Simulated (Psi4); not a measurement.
**PBE0/def2-TZVP run of CH3BO (Borane carbonyl)**

What is the vertical ionisation energy of CH3BO (Borane carbonyl) at PBE0/def2-TZVP? 

The results are computed with Psi4 1.11.

1 further run of the same task is left out (set aside as unsound or not needed). Runs told in other sessions of the task aren't counted.

## 1. The system as given

CH3BO: 6 atoms, total charge 0, spin state singlet. As SMILES, `[BH3-]C#[O+]`. The shape is that of a PBE0-D4/def2-TZVP optimisation.

Bond lengths: B1–C2 1.512 Å, C2–O3 1.127 Å, B1–H4 1.209 Å, B1–H5 1.209 Å, B1–H6 1.209 Å. Angles: B1–C2–O3 179.9°, C2–B1–H4 104.6°, C2–B1–H5 104.5°, C2–B1–H6 104.5°, H4–B1–H5 113.9°, H4–B1–H6 113.9°, H5–B1–H6 113.9°.

## 2. Energy and forces at PBE0/def2-TZVP

Input file job.dat:

```
memory 2200 MB

molecule {
  0 1
  B     -0.51997704     0.79317475    -0.37777515
  C      0.93386486    -1.42802824     0.67888411
  O      2.01883221    -3.08240787     1.46703219
  H     -2.71580100     0.22999857    -0.09509102
  H      0.13141155     0.91674394    -2.56398041
  H      0.15166942     2.57048106     0.89093028
  units au
  symmetry c1
  no_reorient
  no_com
}

set {
  basis def2-TZVP
  reference rks
  puream true
  e_convergence 1e-09
  d_convergence 1e-08
  scf_type pk
  dft_radial_points 99
  dft_spherical_points 590
}

E, wfn = gradient('pbe0', return_wfn=True)
oeprop(wfn, 'WIBERG_LOWDIN_INDICES', 'MULLIKEN_CHARGES', 'QUADRUPOLE')
```

Run with:

```console
$ psi4 -i job.dat -o job.out -n 1
```

job.out:

```text
[...]
  Running in c1 symmetry.
[...]
  Nuclear repulsion =   56.830250529776478
[...]
  Multiplicity = 1
[...]
  Nalpha       = 11
  Nbeta        = 11
[...]
    Number of basis functions: 111
[...]
   @RKS iter   1:  -139.69063092304353   -5.03636e-01   4.91065e-03 DIIS/ADIIS
[...]
   @RKS iter   9:  -139.85385752212252   -1.60668e-10   7.53594e-09 DIIS
[...]
    Orbital Energies [Eh]
    ---------------------
    Doubly Occupied:
       1A    -19.339163     2A    -10.392268     3A     -6.740891
       4A     -1.227203     5A     -0.681212     6A     -0.587155
       7A     -0.529942     8A     -0.529937     9A     -0.413485
      10A     -0.352365    11A     -0.352361
[...]
  @RKS Final Energy:  -139.85385752212252
   => Energetics <=
    Nuclear Repulsion Energy =             56.8302505297764782
    One-Electron Energy =                -300.8075201410086947
    Two-Electron Energy =                 118.4956545991736903
    DFT Exchange-Correlation Energy =     -14.3722425100640230
    Empirical Dispersion Energy =           0.0000000000000000
    VV10 Nonlocal Energy =                  0.0000000000000000
    Total Energy =                       -139.8538575221225244
[...]
  -Total Gradient:
     Atom            X                  Y                   Z
    ------   -----------------  -----------------  -----------------
       1        0.000032151172    -0.000061385327     0.000023086684
       2       -0.000004121391    -0.000002914622     0.000000419628
       3       -0.000041264121     0.000091635299    -0.000034347421
       4       -0.000025611043    -0.000006617034     0.000002141324
       5        0.000013353400    -0.000011545355    -0.000019583357
       6        0.000025081996    -0.000008620575     0.000028021297
[...]
 Multipole Moments:
 ------------------------------------------------------------------------------------
     Multipole            Electronic (a.u.)      Nuclear  (a.u.)        Total (a.u.)
 ------------------------------------------------------------------------------------
 L = 1.  Multiply by 2.5417464519 to convert [e a0] to [Debye]
 Dipole X            :        -16.4465150           16.7212416            0.2747266
 Dipole Y            :         25.1242699          -25.5443351           -0.4200652
 Dipole Z            :        -11.9528319           12.1525453            0.1997134
 Magnitude           :                                                    0.5401989
 L = 2.  Multiply by 1.3450342976 to convert [e a0^2] to [Debye ang]
 Quadrupole XX       :        -60.8369220           46.6058177          -14.2311044
 Quadrupole XY       :         60.3441311          -59.9608862            0.3832449
[...]
  Mulliken Charges: (a.u.)
   Center  Symbol    Alpha    Beta     Spin     Total
       1     B     2.71573  2.71573  0.00000 -0.43146
       2     C     2.83650  2.83650  0.00000  0.32699
       3     O     4.01113  4.01113  0.00000 -0.02227
       4     H     0.47888  0.47888  0.00000  0.04224
       5     H     0.47888  0.47888  0.00000  0.04225
       6     H     0.47887  0.47887  0.00000  0.04226
   Total alpha = 11.00000, Total beta = 11.00000, Total charge = -0.00000
  Wiberg Bond Indices using Orthogonal Lowdin Orbitals:
[...]
```

Run time: 34 s. Hardware: 1 thread of AMD EPYC 7R43 (Zen 3), shared host; peak memory 0.82 GiB.

## 3. The doublet cation at the same level

Input file input.dat:

```
memory 2.2 GB

molecule geom {
  1 2
  B     -0.275160     0.419730    -0.199910
  C      0.494180    -0.755680     0.359250
  O      1.068320    -1.631140     0.776320
  H     -1.437140     0.121710    -0.050320
  H      0.069540     0.485120    -1.356800
  H      0.080260     1.360240     0.471460
  symmetry c1
  no_reorient
  no_com
}

set {
  basis                def2-TZVP
  reference            uks
  puream               true
  e_convergence        1e-09
  d_convergence        1e-08
  scf_type             pk
  dft_radial_points    99
  dft_spherical_points 590
  maxiter              100
}

result, w = gradient("pbe0", return_wfn=True)
oeprop(w, "QUADRUPOLE", "MULLIKEN_CHARGES", "WIBERG_LOWDIN_INDICES")
print_variables()
```

Run with:

```console
$ psi4 -i input.dat -o output.dat -n 1
```

output.dat, shortened:

```text
[...]
  Running in c1 symmetry.
[...]
  Nuclear repulsion =   56.830250486033535
[...]
  Multiplicity = 2
[...]
  Nalpha       = 11
  Nbeta        = 10
[...]
    Number of basis functions: 111
[...]
   @UKS iter   1:  -139.33757803052706   -1.50584e-01   3.15507e-03 DIIS/ADIIS
[...]
   @UKS iter  23:  -139.40673900208637   -1.45803e-11   2.67994e-09 DIIS
[...]
   @S^2 Observed:                7.601832897E-01
[...]
  @UKS Final Energy:  -139.40673900208637
   => Energetics <=
    Nuclear Repulsion Energy =             56.8302504860335347
    One-Electron Energy =                -294.6982655521443917
    Two-Electron Energy =                 112.5812516976208997
    DFT Exchange-Correlation Energy =     -14.1199756335964324
    Empirical Dispersion Energy =           0.0000000000000000
    VV10 Nonlocal Energy =                  0.0000000000000000
    Total Energy =                       -139.4067390020863684
  UHF NO Occupations:
  HONO-2 :    9  A 1.9990463
  HONO-1 :   10  A 1.9969216
[...]
  -Total Gradient:
     Atom            X                  Y                   Z
    ------   -----------------  -----------------  -----------------
       1        0.017494233501     0.062042402485     0.037420034693
       2       -0.029286034131     0.052552608596    -0.019102071738
       3        0.016935277170    -0.025876675142     0.012276190065
       4        0.011089635132    -0.016032980129    -0.024243670615
       5       -0.020108008140    -0.023588483386     0.002828508348
       6        0.003874544821    -0.049096341783    -0.009179212688
[...]
 Multipole Moments:
 ------------------------------------------------------------------------------------
     Multipole            Electronic (a.u.)      Nuclear  (a.u.)        Total (a.u.)
 ------------------------------------------------------------------------------------
 L = 1.  Multiply by 2.5417464519 to convert [e a0] to [Debye]
[...]
```

Run time: 80 s. Hardware: 1 thread of AMD EPYC 7R43 (Zen 3), shared host; peak memory 0.82 GiB.

## 4. What came out

Level: PBE0/def2-TZVP.

```
                                          quantity          value
                       singlet CH3BO: total energy  -139.85386 Eh
                      singlet CH3BO: dipole moment         1.37 D
                        singlet CH3BO: HOMO energy       -9.59 eV
                        singlet CH3BO: LUMO energy       -1.36 eV
                      singlet CH3BO: HOMO–LUMO gap        8.23 eV
           singlet CH3BO: largest force on an atom     0.005 eV/Å
                      doublet cation: total energy  -139.40674 Eh
doublet cation: HOMO energy (highest over α and β)      -17.07 eV
 doublet cation: LUMO energy (lowest over α and β)      -14.70 eV
                              doublet cation: ⟨S²⟩          0.760
          doublet cation: largest force on an atom     3.833 eV/Å
vertical ionisation energy (to the doublet cation)      12.167 eV
```

The vertical ionisation energy comes to 12.17 eV (281 kcal/mol). −ε(HOMO) before ionisation, 9.59 eV, is 2.58 eV below this ionisation energy. With no_com the log's rotational constants are taken about the origin, not the centre of mass, so they aren't the molecule's. Mulliken charges (singlet CH3BO) run from -0.43 on B1 to +0.33 on C2.
